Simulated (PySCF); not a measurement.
**Bonding in `C[C@@]1(C#N)CO1`**

C4H5NO.
Atom-mapped SMILES: `[CH3:1][C@@:2]1([C:3]#[N:4])[CH2:5][O:6]1` (hydrogens: H7, H8, H9 on C1; H10, H11 on C5)

Cartesian coordinates in Å at the GFN2-xTB level; atoms count from 1:
```xyz
11
C4H5NO angstrom
C     -1.0052   -0.8802    0.0545
C      0.0059    0.2195   -0.1871
C     -0.5148    1.5518   -0.0269
N     -0.9342    2.6054    0.1160
C      1.4418    0.0123    0.0836
O      0.9421    0.0431   -1.2185
H     -0.5445   -1.8466   -0.1345
H     -1.3589   -0.8391    1.0827
H     -1.8544   -0.7611   -0.6153
H      2.0615    0.8545    0.3728
H      1.7662   -0.9569    0.4468
```

Bond orders from the PBE0/pcSseg-1 density (PySCF). Geometry: GFN2-xTB; no solvent, vibrations or thermal averaging.

Task: How far do the computed orders between heavy atoms stray from the drawn ones?

Result: The largest departure is 0.106, at O6–C2 (drawn single, 0.894).

Task: Set the Mayer orders of the bonds between heavy atoms beside their lengths.

Result: 
```tsv
bond	drawn as	length (Å)	Mayer order
C1–C2	single	1.513	1.033
C2–C3	single	1.439	0.953
C3–N4	triple	1.143	3.053
C2–C5	single	1.476	0.997
C5–O6	single	1.395	0.945
O6–C2	single	1.404	0.894
```

Bonds between the same two heavy elements. C–C: lowest C2–C3 (0.953, 1.439 Å), highest C1–C2 (1.033, 1.513 Å); in 3 of the 3 pairs the longer bond (by over 0.003 Å) has the higher order (by 0.02 or more). C–O: lowest O6–C2 (0.894, 1.404 Å), highest C5–O6 (0.945, 1.395 Å).

Task: And the bonds to hydrogen?

Result: C–H: 0.94 to 0.95 (5 bonds).

Task: Sum the orders of all bonds at each heavy atom with more than one neighbour and set the sums beside the valence in the SMILES.

Result: C1 3.880 (drawn 4), C2 3.877 (drawn 4), C3 4.006 (drawn 4), C5 3.819 (drawn 4), O6 1.839 (drawn 2). Orders between atoms that aren't bonded are not in these sums.

For a closed shell the Mayer order of atoms A and B is Σ (PS)μν (PS)νμ over the basis functions μ on A and ν on B, with P the density and S the overlap matrix.

The PBE0/pcSseg-1 NMR shielding run behind this (11 atoms in its input) took 8.1 s of wall time on one thread of Intel Xeon 6975P-C, with a peak memory of 0.61 GiB. The host was shared, so the time is rough.
